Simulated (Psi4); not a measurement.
# BH3Cl− (SMILES [BH3-]Cl): MP2/def2-TZVPPD (density fitting, density fitting for correlation, sweep point 5), part 2 of 2

Psi4 1.11.

## (3) The distorted shape, same level

input.inp reads:

```
memory 1600 MB

molecule molecule1 {
  -1 1
  B      1.03273155    -0.60475015     1.70519815
  Cl    -1.59844374     0.93815453    -2.63989070
  H      3.18832324    -0.99545103     1.06458099
  H      0.00757402    -2.50105253     2.45504147
  H      0.87798188     1.10594332     3.20839969
  units bohr
  symmetry c1
}

set basis def2-TZVPPD
set puream true
set scf_type df
set num_frozen_docc 6

energy_value = energy('mp2')
```

Started as:

```console
$ psi4 -n 1 input.inp input.out
```

input.out:

```text
Psi4 1.11 release

   => Loading Basis Set <=

    Name: DEF2-TZVPPD
    Role: ORBITAL
    Keyword: BASIS

         ---------------------------------------------------------
                                   SCF
                              RHF Reference
                        1 Threads,   1525 MiB Core
         ---------------------------------------------------------

  ==> Geometry <==

    Molecular point group: c1
    Full point group: C1

    Geometry (in Bohr), charge = -1, multiplicity = 1:

       Center              X                  Y                   Z               Mass
    ------------   -----------------  -----------------  -----------------  -----------------
         B            1.857608736964    -1.089204249041     3.067606470619    11.009305360000
         CL          -0.773566553036     0.453700430959    -1.277482379381    34.968852682000
         H            4.013200426964    -1.479905129041     2.426989310619     1.007825032230
         H            0.832451206964    -2.985506629041     3.817449790619     1.007825032230
         H            1.702859066964     0.621489220959     4.570808010619     1.007825032230

  Running in c1 symmetry.

  Rotational constants: A =      4.16713  B =      0.19691  C =      0.19690 [cm^-1]
  Rotational constants: A = 124927.40893  B =   5903.22836  C =   5902.86654 [MHz]
  Nuclear repulsion =   31.402341662255587

  Charge       = -1
  Multiplicity = 1
  Electrons    = 26
  Nalpha       = 13
  Nbeta        = 13

  ==> Algorithm <==

  SCF Algorithm Type is DF.
  DIIS enabled.
  MOM disabled.
  Fractional occupation disabled.
  Guess Type is SAD.
  Energy threshold   = 1.00e-08
  Density threshold  = 1.00e-08
  Integral threshold = 1.00e-12

  ==> Primary Basis <==

  Basis Set: DEF2-TZVPPD
    Blend: DEF2-TZVPPD
    Number of shells: 51
    Number of basis functions: 139
    Number of Cartesian functions: 155
    Spherical Harmonics?: true
    Max angular momentum: 3

   => Loading Basis Set <=

    Name: (DEF2-TZVPPD AUX)
    Role: JKFIT
    Keyword: DF_BASIS_SCF

  ==> Integral Setup <==

  DFHelper Memory: AOs need 0.040 GiB; user supplied 1.118 GiB.
  SCF_SUBTYPE=INCORE selected. In-core MEM_DF algorithm will be used.
  Using in-core AOs.

  ==> MemDFJK: Density-Fitted J/K Matrices <==

    J tasked:                   Yes
    K tasked:                   Yes
    wK tasked:                   No
    Memory [MiB]:              1144
    Algorithm:                 Core
    Schwarz Cutoff:           1E-12
    Mask sparsity (%):       3.6126
    Fitting Condition:        1E-10

   => Auxiliary Basis Set <=

  Basis Set: (DEF2-TZVPPD AUX)
    Blend: DEF2-UNIVERSAL-JKFIT
    Number of shells: 81
    Number of basis functions: 257
    Number of Cartesian functions: 304
    Spherical Harmonics?: true
    Max angular momentum: 4

  Minimum eigenvalue in the overlap matrix is 3.3084594316E-04.
  Reciprocal condition number of the overlap matrix is 4.1152553438E-05.
    Using symmetric orthogonalization.

  ==> Pre-Iterations <==

  SCF Guess: Superposition of Atomic Densities via on-the-fly atomic UHF (no occupation information).

   -------------------------
    Irrep   Nso     Nmo
   -------------------------
     A        139     139
   -------------------------
    Total     139     139
   -------------------------

  ==> Iterations <==

                           Total Energy        Delta E     RMS |[F,P]|

   @DF-RHF iter SAD:  -484.85903447204163   -4.84859e+02   0.00000e+00
   @DF-RHF iter   1:  -485.92358020192631   -1.06455e+00   2.07474e-03 DIIS/ADIIS
   @DF-RHF iter   2:  -485.96559990922810   -4.20197e-02   8.93798e-04 DIIS/ADIIS
   @DF-RHF iter   3:  -485.97104895245138   -5.44904e-03   1.22336e-04 DIIS/ADIIS
   @DF-RHF iter   4:  -485.97150214753913   -4.53195e-04   3.81281e-05 DIIS
   @DF-RHF iter   5:  -485.97156946955488   -6.73220e-05   1.21632e-05 DIIS
   @DF-RHF iter   6:  -485.97157570571682   -6.23616e-06   4.36379e-06 DIIS
   @DF-RHF iter   7:  -485.97157631557741   -6.09861e-07   1.08154e-06 DIIS
   @DF-RHF iter   8:  -485.97157636134102   -4.57636e-08   2.29630e-07 DIIS
   @DF-RHF iter   9:  -485.97157636330019   -1.95917e-09   4.39611e-08 DIIS
   @DF-RHF iter  10:  -485.97157636336732   -6.71321e-11   1.00020e-08 DIIS
   @DF-RHF iter  11:  -485.97157636337204   -4.71800e-12   1.54283e-09 DIIS
  Energy and wave function converged.

  ==> Post-Iterations <==

    Orbital Energies [Eh]
    ---------------------

    Doubly Occupied:

       1A   -104.546589     2A    -10.272739     3A     -7.739200
       4A     -7.739011     5A     -7.739011     6A     -7.445229
       7A     -0.775806     8A     -0.527020     9A     -0.305927
      10A     -0.305596    11A     -0.195396    12A     -0.188493
      13A     -0.188490

    Virtual:

      14A      0.165699    15A      0.214750    16A      0.237280
      17A      0.237305    18A      0.246211    19A      0.276746
      20A      0.276797    21A      0.294489    22A      0.294506
      23A      0.330082    24A      0.352477    25A      0.367430
      26A      0.367485    27A      0.414220    28A      0.471441
      29A      0.471533    30A      0.483276    31A      0.505780
      32A      0.513921    33A      0.519357    34A      0.519461
      35A      0.537965    36A      0.538038    37A      0.563620
      38A      0.563640    39A      0.594551    40A      0.600038
      41A      0.600059    42A      0.650249    43A      0.654774
      44A      0.654786    45A      0.671472    46A      0.792765
      47A      0.792873    48A      0.856722    49A      0.880721
      50A      0.880837    51A      0.999212    52A      0.999489
      53A      1.030648    54A      1.065280    55A      1.065293
      56A      1.090143    57A      1.090151    58A      1.122889
      59A      1.138030    60A      1.167742    61A      1.167769
      62A      1.280564    63A      1.315412    64A      1.362282
      65A      1.362484    66A      1.384661    67A      1.426874
      68A      1.427074    69A      1.485722    70A      1.633801
      71A      1.654119    72A      1.654743    73A      1.863551
      74A      1.863888    75A      1.925098    76A      2.309053
      77A      2.390000    78A      2.390102    79A      2.403016
      80A      2.403243    81A      2.427671    82A      2.513211
      83A      2.513231    84A      2.534583    85A      2.534687
      86A      2.571606    87A      2.571627    88A      2.586629
      89A      2.620420    90A      2.687762    91A      2.688141
      92A      2.692564    93A      2.692569    94A      2.739354
      95A      2.739404    96A      2.830848    97A      2.918870
      98A      2.919157    99A      2.940466   100A      2.940917
     101A      2.982313   102A      3.160180   103A      3.456346
     104A      3.456401   105A      3.661551   106A      3.737156
     107A      3.789848   108A      3.790055   109A      4.149653
     110A      4.150308   111A      4.203647   112A      4.491514
     113A      4.492336   114A      4.504756   115A      4.509297
     116A      4.544991   117A      4.545390   118A      4.665657
     119A      4.703128   120A      4.703228   121A      4.969745
     122A      4.970838   123A      5.037756   124A      5.132601
     125A      5.144121   126A      5.144618   127A      5.381144
     128A      5.480297   129A      5.481433   130A      9.033711
     131A      9.033716   132A      9.056191   133A      9.056209
     134A      9.091953   135A     11.828218   136A     11.828241
     137A     12.009534   138A     16.396210   139A     25.746984

    Final Occupation by Irrep:
              A
    DOCC [    13 ]
    NA   [    13 ]
    NB   [    13 ]

  @DF-RHF Final Energy:  -485.97157636337204

   => Energetics <=

    Nuclear Repulsion Energy =             31.4023416622555871
    One-Electron Energy =                -738.8108240285885131
    Two-Electron Energy =                 221.4369060029609102
    Total Energy =                       -485.9715763633720371

Computation Completed

Properties will be evaluated at   0.000000,   0.000000,   0.000000 [a0]

Properties computed using the SCF density matrix

 Multipole Moments:

 ------------------------------------------------------------------------------------
     Multipole            Electronic (a.u.)      Nuclear  (a.u.)        Total (a.u.)
 ------------------------------------------------------------------------------------

 L = 1.  Multiply by 2.5417464519 to convert [e a0] to [Debye]
 Dipole X            :         -2.5673519            2.6859230            0.1185710
 Dipole Y            :          1.5078580           -1.5770365           -0.0691784
 Dipole Z            :         -4.2403407            4.4360790            0.1957383
 Magnitude           :                                                    0.2390779

 ------------------------------------------------------------------------------------

	total time  =          1 seconds =       0.02 minutes

  //>>>>>>>>>>>>>>>>>>>>>>>>>>>>>>>>>>>//
  //               DFMP2               //
  //<<<<<<<<<<<<<<<<<<<<<<<<<<<<<<<<<<<//

   => Loading Basis Set <=

    Name: (DEF2-TZVPPD AUX)
    Role: RIFIT
    Keyword: DF_BASIS_MP2

	 --------------------------------------------------------
	                          DF-MP2
	      2nd-Order Density-Fitted Moller-Plesset Theory
	              RMP2 Wavefunction,   1 Threads

	 --------------------------------------------------------

   => Auxiliary Basis Set <=

  Basis Set: (DEF2-TZVPPD AUX)
    Blend: DEF2-TZVPPD-RI
    Number of shells: 102
    Number of basis functions: 348
    Number of Cartesian functions: 427
    Spherical Harmonics?: true
    Max angular momentum: 4

	 --------------------------------------------------------
	                 NBF =   139, NAUX =   348
	 --------------------------------------------------------
	   CLASS    FOCC     OCC    AOCC    AVIR     VIR    FVIR
	   PAIRS       6      13       7     126     126       0
	 --------------------------------------------------------

	-----------------------------------------------------------
	 ==================> DF-MP2 Energies <====================
	-----------------------------------------------------------
	 Reference Energy          =    -485.9715763633720371 [Eh]
	 Singles Energy            =      -0.0000000000000000 [Eh]
	 Same-Spin Energy          =      -0.0671807401504987 [Eh]
	 Opposite-Spin Energy      =      -0.2604585075220289 [Eh]
	 Correlation Energy        =      -0.3276392476725277 [Eh]
	 Total Energy              =    -486.2992156110445876 [Eh]
	-----------------------------------------------------------
	 ================> DF-SCS-MP2 Energies <==================
	-----------------------------------------------------------
	 SCS Same-Spin Scale       =       0.3333333333333333 [-]
	 SCS Opposite-Spin Scale   =       1.2000000000000000 [-]
	 SCS Same-Spin Energy      =      -0.0223935800501662 [Eh]
	 SCS Opposite-Spin Energy  =      -0.3125502090264347 [Eh]
	 SCS Correlation Energy    =      -0.3349437890766009 [Eh]
	 SCS Total Energy          =    -486.3065201524486270 [Eh]
	-----------------------------------------------------------

	total time  =          1 seconds =       0.02 minutes

    Psi4 run time: 0:00:02.07
```

Wall time 3.3 s (1 thread of Intel Xeon Platinum 8488C (Sapphire Rapids), shared host); peak memory 0.25 GiB.

## (4) Outcome

What follows sums up all 2 parts.

Level: MP2/def2-TZVPPD (density fitting, density fitting for correlation, sweep point 5), 6 core orbitals frozen.

```
                                                              quantity          value
                                             first shape: total energy  -486.33850 Eh
                      first shape: HOMO energy (Hartree–Fock orbitals)       -5.02 eV
                      first shape: LUMO energy (Hartree–Fock orbitals)        4.79 eV
    first shape: HOMO–LUMO gap (to an unbound level, set by the basis)        9.81 eV
              first shape: correlation energy (6 core orbitals frozen)     -343.3 mEh
                                         distorted shape: total energy  -486.29922 Eh
                  distorted shape: HOMO energy (Hartree–Fock orbitals)       -5.13 eV
                  distorted shape: LUMO energy (Hartree–Fock orbitals)        4.51 eV
distorted shape: HOMO–LUMO gap (to an unbound level, set by the basis)        9.64 eV
          distorted shape: correlation energy (6 core orbitals frozen)     -327.6 mEh
    energy change with the B1–Cl2 bond stretched from 1.873 to 2.809 Å       1.069 eV
```

What this shows: With the B1–Cl2 bond stretched from 1.873 to 2.809 Å the energy rises by 1.07 eV (25 kcal/mol). The first shape isn't relaxed at this level, so the change isn't measured from a minimum.
